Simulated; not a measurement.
Basis sets compared for C₅H₁₂N, a doped cluster cut from the lattice of diamond (N on a surface site). Total charge 0; doublet. Geometry r2SCAN-D4/def2-SVP. The program on 4 threads of Intel Xeon 6975P-C on a shared host; times are rough, and most runs start from earlier orbitals.

Cartesian coordinates in Å:
```
C 0.8535 -1.0545 -0.4117
C -0.3701 0.2815 1.4684
C -1.1860 -0.1628 -1.6718
C 0.2997 -0.2304 -1.6001
N -0.6131 1.5877 0.8627
C 0.9248 -0.3420 0.9416
H 1.8738 -1.3947 -0.6645
H 0.2482 -1.9746 -0.3069
H -0.3202 0.3127 2.5797
H -1.2213 -0.3782 1.2181
H -1.7233 0.7072 -1.2902
H -1.7577 -1.0388 -1.9973
H 0.7219 0.7881 -1.5527
H 0.6852 -0.6979 -2.5266
H 0.1012 2.2460 1.1777
H -1.5032 1.9664 1.1871
H 1.6945 0.4531 0.8990
H 1.2922 -1.0689 1.6875
```

Binding counts from free atoms (C triplet, N quartet, H doublet) in the same basis, without a counterpoise term.

| level | functions | energy (Eh) | HOMO (eV) | LUMO (eV) | binding per atom (eV) | wall time |
| --- | --- | --- | --- | --- | --- | --- |
| PBE-D4/def2-SVP | 144 | -251.9115 | -4.04 | -1.79 | 4.09 | 1.5 s |
| PBE-D4/def2-TZVP | 258 | -252.1888 | -4.18 | -2.05 | 4.05 | 2.7 s |
| BLYP-D4/def2-TZVP | 258 | -252.4133 | -3.99 | -2.07 | 3.96 | 3.2 s |
| PBE0-D4/def2-SVP | 144 | -251.9592 | -5.46 | -0.52 | 4.04 | 2.4 s |
| PBE0-D4/def2-TZVP | 258 | -252.2294 | -5.54 | -0.78 | 4.00 | 4.4 s |

Problem. Estimate the rows for PBE-D4/def2-TZVPD, BLYP-D4/def2-TZVPD, PBE0-D4/def2-TZVPD.

Solution. 
```json
{"level": "PBE-D4/def2-TZVPD", "functions": "330", "energy (Eh)": "-252.1908", "HOMO (eV)": "-4.23", "LUMO (eV)": "-2.13", "binding per atom (eV)": "4.06", "wall time": "4.9 s"}
{"level": "BLYP-D4/def2-TZVPD", "functions": "330", "energy (Eh)": "-252.4153", "HOMO (eV)": "-4.03", "LUMO (eV)": "-2.15", "binding per atom (eV)": "3.96", "wall time": "5.5 s"}
{"level": "PBE0-D4/def2-TZVPD", "functions": "330", "energy (Eh)": "-252.2309", "HOMO (eV)": "-5.56", "LUMO (eV)": "-0.87", "binding per atom (eV)": "4.00", "wall time": "7 s"}
```
